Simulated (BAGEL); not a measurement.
# HO2 (hydroperoxy): UHF/STO-3G (density fitting with cc-pvqz-jkfit)

What is the vertical electron affinity of HO2 (hydroperoxy) at UHF/STO-3G (density fitting with cc-pvqz-jkfit)? 

The calculation is run with BAGEL 1.2.2.

2 further runs of the same task are left out: 2 set aside as unsound or not needed. Runs told in other sessions of the task aren't counted.

## Step 1: The molecule

HO2: 3 atoms, total charge 0, spin state doublet. SMILES: `[O]O`. The shape is that of a PBE0-D4/def2-TZVP optimisation.

Bond lengths: O1–O2 1.309 Å, O2–H3 0.975 Å. Angles: O1–O2–H3 105.8°.

## Step 2: A single-point energy at UHF/STO-3G (density fitting with cc-pvqz-jkfit)

Input file input.json:

```json
{ "bagel": [

{
  "title": "molecule",
  "basis": "sto-3g",
  "df_basis": "cc-pvqz-jkfit",
  "angstrom": true,
  "geometry": [
    { "atom": "O", "xyz": [   -0.355150,    0.941950,   -0.088650 ] },
    { "atom": "O", "xyz": [   -0.244540,   -0.359400,   -0.172440 ] },
    { "atom": "H", "xyz": [    0.599690,   -0.582550,    0.261090 ] }
  ]
},
{ "title": "uhf", "charge": 0, "nopen": 1 },
{ "title": "print", "file": "orbitals.molden", "orbitals": true }

]}
```

Run with:

```console
$ BAGEL_NUM_THREADS=1 BAGEL input.json > input.out
```

What it wrote:

```text
* using 1 threads per process

  ===============================================================
  ===============================================================

  *** Geometry ***

  { "atom" : "O", "xyz" : [     -0.671136,      1.780028,     -0.167524 ] },
  { "atom" : "O", "xyz" : [     -0.462114,     -0.679168,     -0.325864 ] },
  { "atom" : "H", "xyz" : [      1.133250,     -1.100860,      0.493389 ] },

  Number of auxiliary basis functions:      263

  Since a DF basis is specified, we compute 2- and 3-index integrals:
    o Being stored without compression. Storage requirement is 0.000 GB

  Number of basis functions:       11
  Number of electrons      :       17

    * METHOD: MOLECULE                             0.04

  *** Open-shell HF ***

  === Nuclear Repulsion ===
    32.5305569058

      * DIIS with orbital gradients will be used.

  === UHF iteration (sto-3g) ===
      0       -148.11028464          0.07418903           0.00
      1       -148.16985768          0.03861306           0.00
      2       -148.18326164          0.01290577           0.00
      3       -148.18798250          0.01062200           0.00
      4       -148.19266781          0.00254318           0.00
      5       -148.19292819          0.00056528           0.00
      6       -148.19295981          0.00024449           0.00
      7       -148.19296716          0.00003773           0.00
      8       -148.19297133          0.00001415           0.00
      9       -148.19297359          0.00000539           0.00
     10       -148.19297450          0.00000326           0.00
     11       -148.19297468          0.00000069           0.00
     12       -148.19297469          0.00000013           0.00
     13       -148.19297469          0.00000004           0.00
     14       -148.19297469          0.00000002           0.00
     15       -148.19297469          0.00000001           0.00
    * SCF iteration converged.

    * S^2 (UHF) is 0.7534

    * Permanent dipole moment:
           (   -0.521121,     0.171392,    -0.263888) a.u.

    * METHOD: UHF                                  0.06

    * METHOD: PRINT                                0.00

  ===============================================================
```

It took 0.22 s on 1 thread of Arm Neoverse V1, shared host.

## Step 3: The singlet anion

Input file job.json:

```json
{ "bagel": [

{
  "title": "molecule",
  "basis": "sto-3g",
  "df_basis": "cc-pvqz-jkfit",
  "angstrom": true,
  "geometry": [
    { "atom": "O", "xyz": [      -0.355150,       0.941950,      -0.088650 ] },
    { "atom": "O", "xyz": [      -0.244540,      -0.359400,      -0.172440 ] },
    { "atom": "H", "xyz": [       0.599690,      -0.582550,       0.261090 ] }
  ]
},

{ "title": "hf", "charge": -1 },

{ "title": "print", "file": "orbitals.molden", "orbitals": true }

]}
```

Run with:

```console
$ BAGEL_NUM_THREADS=1 BAGEL job.json > job.out
```

What it wrote:

```text
* using 1 threads per process

  ===============================================================
  ===============================================================

  *** Geometry ***

  { "atom" : "O", "xyz" : [     -0.671136,      1.780028,     -0.167524 ] },
  { "atom" : "O", "xyz" : [     -0.462114,     -0.679168,     -0.325864 ] },
  { "atom" : "H", "xyz" : [      1.133250,     -1.100860,      0.493389 ] },

  Number of auxiliary basis functions:      263

  Since a DF basis is specified, we compute 2- and 3-index integrals:
    o Being stored without compression. Storage requirement is 0.000 GB

  Number of basis functions:       11
  Number of electrons      :       17

    * METHOD: MOLECULE                             0.04

  *** RHF ***

  === Nuclear Repulsion ===
    32.5305569058

      * DIIS with orbital gradients will be used.

  === RHF iteration (sto-3g) ===
      0       -147.83106200          0.04044569           0.00
      1       -147.90743707          0.00998139           0.00
      2       -147.91235527          0.00133131           0.00
      3       -147.91246590          0.00034880           0.00
      4       -147.91247825          0.00004572           0.00
      5       -147.91247846          0.00000719           0.00
      6       -147.91247846          0.00000237           0.00
      7       -147.91247846          0.00000050           0.00
      8       -147.91247846          0.00000010           0.00
      9       -147.91247846          0.00000002           0.00
     10       -147.91247846          0.00000000           0.00
    * SCF iteration converged.

    * Permanent dipole moment:
           (   -0.338297,     0.577002,    -0.119837) a.u.

    * METHOD: HF                                   0.03

    * METHOD: PRINT                                0.00

  ===============================================================
```

Wall time 0.2 s (1 thread of Arm Neoverse V1, shared host).

## Step 4: Summary of results

At UHF/STO-3G (density fitting with cc-pvqz-jkfit):

| quantity | value |
| --- | --- |
| doublet HO2: total energy | -148.19297 Eh |
| doublet HO2: dipole moment | 1.55 D |
| doublet HO2: ⟨S²⟩ | 0.753 |
| singlet anion: total energy | -147.91248 Eh |
| singlet anion: HOMO energy | 6.41 eV |
| singlet anion: LUMO energy | 27.17 eV |
| singlet anion: HOMO–LUMO gap (to an unbound level, set by the basis) | 20.76 eV |
| vertical electron affinity (to the singlet anion) | -7.633 eV |

The anion lies 7.63 eV (176 kcal/mol) above the neutral: the electron isn't bound at this level, and such a value depends on the basis. Without diffuse functions anions come out too high. Hartree–Fock misses the correlation that binds many anions. In a minimal basis such a difference can be off by several eV, whatever the method. The HOMO (singlet anion) lies at positive energy, 6.41 eV: the electron is unbound at this level or held by a compact basis; values depend on the basis.
